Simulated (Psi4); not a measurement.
# BSiH4 (SMILES [BH][SiH3]): USCAN/cc-pVTZ (sweep point 8)

Aim: the vertical ionisation energy of BSiH4 at USCAN/cc-pVTZ (sweep point 8), from 2 runs. 

The results are computed with Psi4 1.11.

4 further runs of the same task are left out: 4 that didn't finish.

### Step 1. Starting point

BSiH4 has 6 atoms, charge 0, and is taken as a doublet. As SMILES, `[BH][SiH3]`. The shape is that of a GFN2-xTB optimisation.

Bond lengths: B1–Si2 1.908 Å, B1–H3 1.158 Å, Si2–H4 1.483 Å, Si2–H5 1.476 Å, Si2–H6 1.476 Å. Angles: B1–Si2–H4 119.8°, B1–Si2–H5 111.1°, B1–Si2–H6 111.7°, Si2–B1–H3 148.3°, H4–Si2–H5 103.5°, H4–Si2–H6 103.4°, H5–Si2–H6 106.3°.

### Step 2. A single-point energy at USCAN/cc-pVTZ (sweep point 8)

Input file job.in:

```
memory 1600 mb

molecule molecule1 {
  0 2
  B      0.938510    -0.830080     0.651420
  Si    -0.268720     0.378400    -0.198310
  H      1.206890    -1.921260     0.929580
  H     -1.511470    -0.138420    -0.820190
  H      0.392690     1.102720    -1.300860
  H     -0.757900     1.408630     0.738360
  symmetry c1
}

set {
  basis                cc-pVTZ
  reference            uks
  puream               true
  scf_type             pk
  dft_radial_points    99
  dft_spherical_points 590
  maxiter              150
}

energy("scan")
```

Run with:

```sh
$ psi4 -n 1 job.in job.out
```

job.out:

```text
[...]
  Running in c1 symmetry.
[...]
  Nuclear repulsion =   43.128188468135626
[...]
  Multiplicity = 2
[...]
  Nalpha       = 12
  Nbeta        = 11
[...]
    Number of basis functions: 120
[...]
   @UKS iter   1:  -316.55616382606422   -3.89193e-01   3.13325e-03 ADIIS/DIIS
[...]
   @UKS iter   8:  -316.64221790428019   -4.13888e-08   5.92203e-07 DIIS
[...]
   @S^2 Observed:                7.560688776E-01
[...]
    Orbital Energies [Eh]
    ---------------------
    Alpha Occupied:
       1A    -65.839266     2A     -6.677887     3A     -5.194698
       4A     -3.537420     5A     -3.537123     6A     -3.536269
       7A     -0.535725     8A     -0.448696     9A     -0.331768
      10A     -0.329225    11A     -0.314830    12A     -0.188009
    Alpha Virtual:
      13A     -0.133564    14A      0.037255    15A      0.045972
      16A      0.053285    17A      0.066318    18A      0.139601
      19A      0.148747    20A      0.177308    21A      0.179059
      22A      0.212369    23A      0.223308    24A      0.229153
      25A      0.235885    26A      0.255143    27A      0.304587
[...]
  @UKS Final Energy:  -316.64221790428019
   => Energetics <=
    Nuclear Repulsion Energy =             43.1281884681356260
    One-Electron Energy =                -521.9312482647305842
    Two-Electron Energy =                 188.5851851411452458
    DFT Exchange-Correlation Energy =     -26.4243432488304713
    Empirical Dispersion Energy =           0.0000000000000000
    VV10 Nonlocal Energy =                  0.0000000000000000
    Total Energy =                       -316.6422179042801872
[...]
 Multipole Moments:
 ------------------------------------------------------------------------------------
     Multipole            Electronic (a.u.)      Nuclear  (a.u.)        Total (a.u.)
 ------------------------------------------------------------------------------------
 L = 1.  Multiply by 2.5417464519 to convert [e a0] to [Debye]
 Dipole X            :          1.7195131           -1.6689275            0.0505857
 Dipole Y            :         -1.2935929            1.0986190           -0.1949738
 Dipole Z            :          1.1772747           -1.1267739            0.0505007
 Magnitude           :                                                    0.2076633
[...]
```

It took 65 s on 1 thread of AMD EPYC 7R43 (Zen 3), shared host; peak memory 0.93 GiB.

### Step 3. The singlet cation at the same level

Input file input.inp:

```
memory 1600 mb

molecule {
  1 1
  B      0.938510    -0.830080     0.651420
  Si    -0.268720     0.378400    -0.198310
  H      1.206890    -1.921260     0.929580
  H     -1.511470    -0.138420    -0.820190
  H      0.392690     1.102720    -1.300860
  H     -0.757900     1.408630     0.738360
  units angstrom
  symmetry c1
}

set {
  basis                cc-pVTZ
  reference            rks
  puream               true
  scf_type             pk
  dft_radial_points    99
  dft_spherical_points 590
}

energy('scan')
print_variables()
```

Run with:

```sh
$ psi4 input.inp input.out -n 1
```

input.out:

```text
[...]
  Running in c1 symmetry.
[...]
  Nuclear repulsion =   43.128188468135626
[...]
  Multiplicity = 1
[...]
  Nalpha       = 11
  Nbeta        = 11
[...]
    Number of basis functions: 120
[...]
   @RKS iter   1:  -316.28513984959835   -1.18169e-01   2.54004e-03 DIIS/ADIIS
[...]
   @RKS iter   8:  -316.33466759748359   -3.13848e-07   4.89723e-07 DIIS
[...]
    Orbital Energies [Eh]
    ---------------------
    Doubly Occupied:
       1A    -66.072996     2A     -7.022119     3A     -5.429999
       4A     -3.773257     5A     -3.771665     6A     -3.771480
       7A     -0.784185     8A     -0.701923     9A     -0.585585
      10A     -0.544666    11A     -0.539379
[...]
  @RKS Final Energy:  -316.33466759748359
   => Energetics <=
    Nuclear Repulsion Energy =             43.1281884681356260
    One-Electron Energy =                -516.2123619995131776
    Two-Electron Energy =                 182.8686684386400998
    DFT Exchange-Correlation Energy =     -26.1191625047461500
    Empirical Dispersion Energy =           0.0000000000000000
    VV10 Nonlocal Energy =                  0.0000000000000000
    Total Energy =                       -316.3346675974835875
[...]
 Multipole Moments:
 ------------------------------------------------------------------------------------
     Multipole            Electronic (a.u.)      Nuclear  (a.u.)        Total (a.u.)
 ------------------------------------------------------------------------------------
 L = 1.  Multiply by 2.5417464519 to convert [e a0] to [Debye]
 Dipole X            :          2.5036276           -1.6689275            0.8347002
 Dipole Y            :         -1.9427938            1.0986190           -0.8441748
 Dipole Z            :          1.7172392           -1.1267739            0.5904653
 Magnitude           :                                                    1.3258977
[...]
```

Run time: 40 s. Hardware: 1 thread of AMD EPYC 7R43 (Zen 3), shared host; peak memory 0.93 GiB.

### Step 4. Results

At USCAN/cc-pVTZ (sweep point 8):

| quantity | value |
| --- | --- |
| doublet BSiH4: total energy | -316.64222 Eh |
| doublet BSiH4: dipole moment | 0.53 D |
| doublet BSiH4: HOMO energy (highest over α and β) | -5.12 eV |
| doublet BSiH4: LUMO energy (lowest over α and β) | -3.63 eV |
| doublet BSiH4: ⟨S²⟩ | 0.756 |
| singlet cation: total energy | -316.33467 Eh |
| singlet cation: HOMO energy | -14.68 eV |
| singlet cation: LUMO energy | -11.18 eV |
| singlet cation: HOMO–LUMO gap | 3.50 eV |
| vertical ionisation energy (to the singlet cation) | 8.369 eV |

**Reading.** Removing an electron at fixed nuclei costs 8.37 eV (807 kJ/mol). Only the singlet of the ionised species was computed; a triplet could lie lower.
